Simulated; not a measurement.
**Molecular dynamics of C3H5ClO**

Input file:

```yaml
crystal:
  periodic: [false, false, false]
  atoms:
    - { symbol: C, position_ang: [-0.459102, -0.157649, 1.122894] }
    - { symbol: C, position_ang: [0.164841, -0.358228, -0.197541] }
    - { symbol: O, position_ang: [1.221435, -1.214924, -0.415973] }
    - { symbol: C, position_ang: [0.166685, 0.936819, -0.986523] }
    - { symbol: Cl, position_ang: [-1.519065, 1.37676, -1.61547] }
    - { symbol: H, position_ang: [-1.517508, 0.145395, 1.070465] }
    - { symbol: H, position_ang: [-0.23281, -0.891802, 1.91309] }
    - { symbol: H, position_ang: [1.23876, -1.828571, 0.424922] }
    - { symbol: H, position_ang: [0.153536, 1.017998, 0.537517] }
    - { symbol: H, position_ang: [0.866227, 0.9231, -1.850283] }
basis:
  gaussian: { orbitals: STO-3G }
hamiltonian:
  xc: pbe
  dispersion: d4
md:
  timestep: 0.5
  n_steps: 180
  ensemble: nve
  temperature: 300.0
  initial_velocities: maxwell_boltzmann
  seed: 9753
```

Command:

```bash
$ dft run input.yaml --threads 1 --pin off --max-ram 2048MiB --backend cpu --events-out ev --progress --plain --runs-dir out
```

It starts at the highest image of a converged band. Of that band: Neighbouring images differ by up to 4.2 eV, so the band resolves the path poorly. A vibrational analysis at the climbing image gives one clearly imaginary mode, 3572i cm⁻¹: a first-order saddle point. Another band between the same ends, with other settings, climbed to 3.16 eV only, so this may not be the lowest route.

Output, in part (step lines, the closing report, with atoms numbered from 0):

```
md step     0: t =     0.00 fs  T =   300.0 K  F+E_penalty+E_count = -17541.58539716 eV  E_kin = 0.310224 eV  conserved = -17541.27517316 eV  (42 SCF iters)
md step     1: t =     0.50 fs  T =   297.6 K  F+E_penalty+E_count = -17541.58255758 eV  E_kin = 0.307695 eV  conserved = -17541.27486286 eV  (30 SCF iters)
md step     2: t =     1.00 fs  T =   292.3 K  F+E_penalty+E_count = -17541.57642997 eV  E_kin = 0.302285 eV  conserved = -17541.27414449 eV  (28 SCF iters)
md step     3: t =     1.50 fs  T =   295.3 K  F+E_penalty+E_count = -17541.57851508 eV  E_kin = 0.305350 eV  conserved = -17541.27316552 eV  (28 SCF iters)
md step     4: t =     2.00 fs  T =   321.8 K  F+E_penalty+E_count = -17541.60490244 eV  E_kin = 0.332798 eV  conserved = -17541.27210492 eV  (28 SCF iters)
[... lines left out ...]
Total energy: -17543.44349152 eV, -644.7096569401 hartree
Atom 0 at    -0.515967    -0.246764     0.945225 Å, force    -3.089305     1.092152     0.252150 eV/Å
Atom 1 at     0.280039    -0.365598    -0.111039 Å, force     0.910643     0.878640    -1.804105 eV/Å
Atom 2 at     1.332267    -1.248815    -0.333214 Å, force     0.586952     0.094207    -1.521358 eV/Å
Atom 3 at     0.246617     0.959085    -1.091399 Å, force    -8.322558   -11.083145    -8.532880 eV/Å
Atom 4 at    -1.613058     1.399976    -1.528192 Å, force     2.107519     0.075231     0.908628 eV/Å
Atom 5 at    -1.123770     0.632465     0.645552 Å, force    -0.596394    -0.225888     1.411759 eV/Å
Atom 6 at    -1.061352    -0.972395     1.567170 Å, force     0.972431    -0.206282     0.335951 eV/Å
Atom 7 at     1.274827    -1.842816     0.487310 Å, force    -0.096149    -0.675804     0.745829 eV/Å
Atom 8 at     0.745260     1.457976    -0.514991 Å, force     6.822048     9.481895     7.217329 eV/Å
Atom 9 at     0.572215     0.696702    -2.136337 Å, force     0.704812     0.568996     0.986697 eV/Å
Dipole moment:     0.385853    -0.283148     0.200588 e Å
```

The steps, from the saved trajectory:

| time (fs) | T (K) | potential energy less start (eV) | conserved less start (meV/atom) |
| --- | --- | --- | --- |
| 0.0 | 300 | 0.000 | 0.00 |
| 3.0 | 514 | -0.216 | 0.47 |
| 6.0 | 2456 | -2.237 | -0.82 |
| 9.0 | 3760 | -3.595 | -1.79 |
| 12.0 | 1761 | -1.507 | 0.32 |
| 15.0 | 1656 | -1.400 | 0.18 |
| 18.0 | 3338 | -3.169 | -2.72 |
| 21.0 | 2928 | -2.754 | -3.66 |
| 24.0 | 2043 | -1.800 | 0.17 |
| 27.0 | 1874 | -1.626 | 0.17 |
| 30.0 | 3349 | -3.183 | -2.97 |
| 33.0 | 2501 | -2.314 | -3.81 |
| 36.0 | 1524 | -1.264 | 0.17 |
| 39.0 | 1071 | -0.794 | 0.33 |
| 42.0 | 3075 | -2.889 | -1.87 |
| 45.0 | 2418 | -2.210 | -2.02 |
| 48.0 | 1830 | -1.580 | 0.18 |
| 51.0 | 1652 | -1.395 | 0.26 |
| 54.0 | 3385 | -3.212 | -2.21 |
| 57.0 | 3229 | -3.049 | -1.94 |
| 60.0 | 1492 | -1.230 | 0.25 |
| 63.0 | 1585 | -1.327 | 0.26 |
| 66.0 | 3177 | -2.993 | -1.72 |
| 69.0 | 3160 | -2.974 | -1.63 |
| 72.0 | 1662 | -1.406 | 0.30 |
| 75.0 | 2250 | -2.018 | -0.17 |
| 78.0 | 2149 | -1.899 | 1.21 |
| 81.0 | 2308 | -2.083 | -0.66 |
| 84.0 | 1232 | -0.962 | 0.23 |
| 87.0 | 2729 | -2.516 | -0.44 |
| 90.0 | 2114 | -1.858 | 1.80 |

All steps were run. The conserved energy stayed within 4.1 meV per atom of its start (net change 1.8 meV per atom), so there is no drift, though single steps change it by up to 46 meV in the whole system, a sign of fast motions only just resolved. The kinetic energy rose, since the run started high on the potential surface and went downhill. A run of 0.09 ps of so small a system gives no equilibrium averages. The orbitals stay closed-shell, which can raise the energy where a bond breaks towards radicals; this wasn't checked here. Limits of this set-up: minimal basis.

Between its relaxed ends the band would form C1–H9 and break C4–H9. These pairs go: C1–H9 1.45 → 2.57 Å, C4–H9 1.53 → 0.91 Å. In the last frame they stand as before the step (other bonds may differ from the relaxed reactants and products). These pairs come and go: their bonding changes 15 times, last at 87 of 90 fs, so the outcome isn't settled. It ends as one piece, C3H5ClO. Pairs count as bonded within 1.25 times the sum of covalent radii (0.12 Å more for H–H).

Last frame:

```xyz
10
Properties=species:S:1:pos:R:3
C -0.516 -0.247 0.945
C 0.280 -0.366 -0.111
O 1.332 -1.249 -0.333
C 0.247 0.959 -1.091
Cl -1.613 1.400 -1.528
H -1.124 0.632 0.646
H -1.061 -0.972 1.567
H 1.275 -1.843 0.487
H 0.745 1.458 -0.515
H 0.572 0.697 -2.136
```

Time of the run: 8.3 min on 1 thread of Intel(R) Xeon(R) Platinum 8259CL CPU @ 2.50GHz (Skylake/Cascade Lake), with other jobs on the host, peak memory 0.1 GiB.
